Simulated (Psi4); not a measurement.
# CH3OSi (SMILES O=C[SiH2]) at UB3LYP/6-31G(d) (Cartesian functions)

What is the vertical electron affinity of CH3OSi at UB3LYP/6-31G* (Cartesian functions)? 

The calculation is run with Psi4 1.11.

1 further run of the same task is left out (set aside as unsound or not needed).

**1. Starting point**

The species is CH3OSi (6 atoms), meant as a doublet with charge 0. SMILES: `O=C[SiH2]`. The shape is that of a GFN2-xTB optimisation.

Bond lengths: O1–C2 1.230 Å, C2–Si3 1.846 Å, C2–H4 1.110 Å, Si3–H5 1.452 Å, Si3–H6 1.448 Å. Angles: O1–C2–Si3 124.1°, O1–C2–H4 119.3°, Si3–C2–H4 116.7°, C2–Si3–H5 118.9°, C2–Si3–H6 122.6°, H5–Si3–H6 118.6°.

**2. A single-point energy at UB3LYP/6-31G(d) (Cartesian functions)**

Input file calc.in:

```
memory 1600 MB

molecule {
  0 2
  O
  C 1 1.22987
  Si 2 1.846065 1 124.06302
  H 2 1.109664 1 119.28339 3 -179.94936
  H 3 1.452069 2 118.85101 4 -0.02165
  H 3 1.448008 5 118.5852 2 -179.86538
  symmetry c1
  no_reorient
  no_com
}

set {
  basis                6-31G*
  reference            uks
  puream               false
  e_convergence        1e-09
  d_convergence        1e-08
  scf_type             pk
  dft_radial_points    99
  dft_spherical_points 590
  maxiter              200
}

result, w = energy("b3lyp", return_wfn=True)
oeprop(w, "DIPOLE", "QUADRUPOLE", "MAYER_INDICES", title="B3LYP")
```

Launch:

```console
$ psi4 -i calc.in -o calc.out -n 1
```

calc.out:

```text
[...]
  Running in c1 symmetry.
[...]
  Nuclear repulsion =   89.590703919207044
[...]
  Multiplicity = 2
[...]
  Nalpha       = 16
  Nbeta        = 15
[...]
    Number of basis functions: 55
[...]
   @UKS iter   1:  -404.33307653527322   -3.05786e-01   1.13396e-02 ADIIS/DIIS
[...]
   @UKS iter  14:  -404.54239534789127   -1.62004e-11   6.28771e-09 DIIS
[...]
   @S^2 Observed:                7.600394970E-01
[...]
    Orbital Energies [Eh]
    ---------------------
    Alpha Occupied:
       1A    -66.148259     2A    -19.157103     3A    -10.272862
       4A     -5.305022     5A     -3.667972     6A     -3.661458
       7A     -3.660930     8A     -1.042313     9A     -0.640455
      10A     -0.538229    11A     -0.455680    12A     -0.419955
      13A     -0.399234    14A     -0.387207    15A     -0.249451
      16A     -0.214208
    Alpha Virtual:
      17A     -0.028657    18A      0.011843    19A      0.046296
      20A      0.068292    21A      0.135733    22A      0.150933
      23A      0.218888    24A      0.225240    25A      0.293319
[...]
  @UKS Final Energy:  -404.54239534789127
   => Energetics <=
    Nuclear Repulsion Energy =             89.5907039192070442
    One-Electron Energy =                -735.3620291352876848
    Two-Electron Energy =                 270.2792580649220326
    DFT Exchange-Correlation Energy =     -29.0503281967326856
    Empirical Dispersion Energy =           0.0000000000000000
    VV10 Nonlocal Energy =                  0.0000000000000000
    Total Energy =                       -404.5423953478912722
[...]
 Multipole Moments:
 ------------------------------------------------------------------------------------
     Multipole            Electronic (a.u.)      Nuclear  (a.u.)        Total (a.u.)
 ------------------------------------------------------------------------------------
 L = 1.  Multiply by 2.5417464519 to convert [e a0] to [Debye]
 Dipole X            :          0.0029501           -0.0034384           -0.0004883
 Dipole Y            :          0.6134088           -0.8973604           -0.2839517
 Dipole Z            :         -1.6544483            2.6669150            1.0124667
 Magnitude           :                                                    1.0515311
 L = 2.  Multiply by 1.3450342976 to convert [e a0^2] to [Debye ang]
 Quadrupole XX       :        -18.8639058            0.0000231          -18.8638827
 Quadrupole XY       :         -0.0133780            0.0136724            0.0002943
[...]
```

Wall time 10 s (1 thread of Intel Xeon 6975P-C (Granite Rapids), shared host); peak memory 0.71 GiB.

**3. The singlet anion**

Input file ch3osi.py:

```python
import psi4

psi4.set_memory('1600 MB')
psi4.set_num_threads(1)
psi4.core.set_output_file('ch3osi.out', False)

geom = psi4.geometry("""
-1 1
O
C 1 1.22987
Si 2 1.846065 1 124.06302
H 2 1.109664 1 119.28339 3 -179.94936
H 3 1.452069 2 118.85101 4 -0.02165
H 3 1.448008 5 118.5852 2 -179.86538
symmetry c1
no_reorient
no_com
""")

psi4.set_options({
    'puream': False,
    'e_convergence': 1e-09,
    'd_convergence': 1e-08,
    'scf_type': 'pk',
    'dft_radial_points': 99,
    'dft_spherical_points': 590,
})

e, wfn = psi4.energy('b3lyp/6-31G*', return_wfn=True)
psi4.oeprop(wfn, 'WIBERG_LOWDIN_INDICES', 'LOWDIN_CHARGES', 'MAYER_INDICES', title='B3LYP')
print(f'total energy {e:.8f} hartree = {e * 27.211386:.5f} eV')
```

Launch:

```console
$ python ch3osi.py
```

ch3osi.out:

```text
[...]
  Running in c1 symmetry.
[...]
  Nuclear repulsion =   89.590703919207044
[...]
  Multiplicity = 1
[...]
  Nalpha       = 16
  Nbeta        = 16
[...]
    Number of basis functions: 55
[...]
   @RKS iter   1:  -404.16379665479053   -1.36506e-01   1.55779e-02 DIIS/ADIIS
[...]
   @RKS iter  12:  -404.57787423871304   -5.57066e-12   8.41697e-09 DIIS
[...]
    Orbital Energies [Eh]
    ---------------------
    Doubly Occupied:
       1A    -65.882248     2A    -18.900581     3A    -10.039996
       4A     -5.038176     5A     -3.397520     6A     -3.396269
       7A     -3.394712     8A     -0.796730     9A     -0.398979
      10A     -0.298257    11A     -0.222107    12A     -0.181293
      13A     -0.155888    14A     -0.152971    15A     -0.012753
      16A      0.048560
[...]
  @RKS Final Energy:  -404.57787423871304
   => Energetics <=
    Nuclear Repulsion Energy =             89.5907039192070442
    One-Electron Energy =                -742.9756498212260567
    Two-Electron Energy =                 278.0675240726531001
    DFT Exchange-Correlation Energy =     -29.2604524093470992
    Empirical Dispersion Energy =           0.0000000000000000
    VV10 Nonlocal Energy =                  0.0000000000000000
    Total Energy =                       -404.5778742387130364
[...]
 Multipole Moments:
 ------------------------------------------------------------------------------------
     Multipole            Electronic (a.u.)      Nuclear  (a.u.)        Total (a.u.)
 ------------------------------------------------------------------------------------
 L = 1.  Multiply by 2.5417464519 to convert [e a0] to [Debye]
 Dipole X            :          0.0020165           -0.0034384           -0.0014219
 Dipole Y            :          1.2383456           -0.8973604            0.3409851
 Dipole Z            :         -2.5027278            2.6669150            0.1641872
 Magnitude           :                                                    0.3784578
[...]
```

The script printed:

```text
total energy -404.57787424 hartree = -11009.12470 eV
```

Run time: 6 s. Hardware: 1 thread of Intel Xeon 6975P-C (Granite Rapids), shared host; peak memory 0.71 GiB.

**4. Outcome**

Level: UB3LYP/6-31G* (Cartesian functions).

```
                                                            quantity          value
                                        doublet CH3OSi: total energy  -404.54240 Eh
                                       doublet CH3OSi: dipole moment         2.67 D
                  doublet CH3OSi: HOMO energy (highest over α and β)       -5.83 eV
                   doublet CH3OSi: LUMO energy (lowest over α and β)       -3.22 eV
                                                doublet CH3OSi: ⟨S²⟩          0.760
                                         singlet anion: total energy  -404.57787 Eh
                                          singlet anion: HOMO energy        1.32 eV
                                          singlet anion: LUMO energy        5.73 eV
singlet anion: HOMO–LUMO gap (to an unbound level, set by the basis)        4.41 eV
                   vertical electron affinity (to the singlet anion)       0.965 eV
```

**Reading.** At fixed nuclei the extra electron is bound by 0.97 eV (93.1 kJ/mol). The basis has no diffuse functions, so the error can be as large as this value. The HOMO (singlet anion) lies at positive energy, 1.32 eV; only total energies tell whether the electron is bound.
